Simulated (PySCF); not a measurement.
Metal–ligand bonds in Cd(NH2)1–Y. Gas-phase values, no solvent. One relaxed conformer stands for each flexible species; it need not be the lowest. Multiplicities are imposed; where one is given, others were not computed. Strings in code marks are SMILES.

Level of theory: TPSSh-D3(BJ)/def2-TZVP // PBE-D3(BJ)/def2-SVP (PySCF 2.14.0). 

```tsv
species	charge on the central atom (Mulliken) (e)	mean distance from the central atom to its bonded neighbours (Å)	coordination number
ligand removed as a radical ([Cd(NH2)])	0.28	2.190	1
Y = Cl ([Cd(NH2)(Cl)])	0.75	2.164	2
Y = F	0.86	1.981	?
Y = Br	?	2.231	2
Y = OH	?	2.002	2
Y = OCH3 ([Cd(NH2)(OCH3)])	0.77	2.005	2
Y = N(CH3)2	?	?	2
Y = SH ([Cd(NH2)(SH)])	0.68	2.192	?
free radical NH2 (`[NH2]`)	–	–	–
free radical CH3 (`[CH3]`)	–	–	–
free radical OCH3 (`C[O]`)	–	–	–
free radical N(CH3)2	–	–	–
```

Question: Fill in the missing entries.

Answer: 
- Y = F, coordination number: 2
- Y = Br, charge on the central atom (Mulliken) (e): 0.72
- Y = OH, charge on the central atom (Mulliken) (e): 0.78
- Y = N(CH3)2, charge on the central atom (Mulliken) (e): 0.66
- Y = N(CH3)2, mean distance from the central atom to its bonded neighbours (Å): 2.017
- Y = SH ([Cd(NH2)(SH)]), coordination number: 2
